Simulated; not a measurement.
## Worked example: the barrier

An elementary step of C₃H₆S, closed shell (C₃H₆S (C=C(C)S) → C₃H₆S (C=C(C)S); bonds formed: H1–C5; bonds broken: H1–C2). “Start” is the structure reached by relaxing down from the saddle towards the reactants; PBE0-D4/def2-TZVP structures. The saddle:

```json
{"atom": "H1", "x (Å)": "0.9336", "y (Å)": "-0.3688", "z (Å)": "-0.9881"}
{"atom": "C2", "x (Å)": "0.8027", "y (Å)": "0.8079", "z (Å)": "-0.1084"}
{"atom": "C3", "x (Å)": "-0.2565", "y (Å)": "-0.0460", "z (Å)": "0.2664"}
{"atom": "S4", "x (Å)": "-1.4352", "y (Å)": "0.1802", "z (Å)": "1.5139"}
{"atom": "C5", "x (Å)": "-0.1858", "y (Å)": "-1.2056", "z (Å)": "-0.5368"}
{"atom": "H6", "x (Å)": "1.3284", "y (Å)": "1.4366", "z (Å)": "0.6136"}
{"atom": "H7", "x (Å)": "0.6940", "y (Å)": "1.2747", "z (Å)": "-1.0851"}
{"atom": "H8", "x (Å)": "-1.4560", "y (Å)": "1.5239", "z (Å)": "1.5231"}
{"atom": "H9", "x (Å)": "0.6548", "y (Å)": "-1.8648", "z (Å)": "-0.3315"}
{"atom": "H10", "x (Å)": "-1.0801", "y (Å)": "-1.7379", "z (Å)": "-0.8673"}
```

Computed with an electronic-structure code (basis: def2-TZVPP and def2-QZVPP); correlated methods freeze the cores.

Energies in eV:

| quantity | saddle | start |
| --- | --- | --- |
| Hartree–Fock, triple zeta (X = 3) | -14000.51175 | -14004.66749 |
| Hartree–Fock, quadruple zeta (X = 4) | -14000.96639 | -14005.12449 |
| MP2 correlation, X = 3 | -19.41707 | -18.54955 |
| MP2 correlation, X = 4 | -20.71582 | -19.83984 |
| CCSD(T) correlation, X = 3 | -21.42277 | -20.65221 |

Problem. Work out the barrier at the basis limit: extrapolate Hartree–Fock as E(X) = E∞ + A exp(−7.88 √X) and the MP2 correlation as E(X) = E∞ + B X^−2.97 (the exponents that Neese and Valeev fitted for def2-TZVPP and QZVPP), then add CCSD(T) − MP2 in triple zeta.

Solution. Each step is linear, so take the differences first (saddle − start): Hartree–Fock 4.15574 (X = 3) and 4.15810 (X = 4); MP2 correlation -0.86752 and -0.87598; CCSD(T) correlation -0.77056.
Two points give E∞ = E(4) + w [E(4) − E(3)], with w = 1/(exp(7.88 (2 − √3)) − 1) = 0.1377 for Hartree–Fock and w = 1/((4/3)^2.97 − 1) = 0.7407 for the correlation.
Hartree–Fock: 4.15810 + 0.1377 × 0.00236 = 4.1584 eV.
MP2 correlation: -0.87598 + 0.7407 × (-0.00846) = -0.8822 eV.
CCSD(T) − MP2: -0.77056 − (-0.86752) = 0.0970 eV.
Sum: 4.1584 + (-0.8822) + 0.0970 = 3.3732 eV, or 77.79 kcal/mol. Plain CCSD(T) in triple zeta gives 3.3852 eV, so the larger basis shifts the result by -0.0120 eV.

The T1 diagnostic stays at or below 0.013. The restricted Hartree–Fock reference is unstable towards an unrestricted one at one or more of these structures.

For scale, one of the runs: CCSD(T)/def2-TZVPP, 219 basis functions (an equivalent command: `dft run in.yaml --threads 4`). The run took 59 s on 4 CPU threads (shared host), with 3.4 GiB of host memory at its peak.
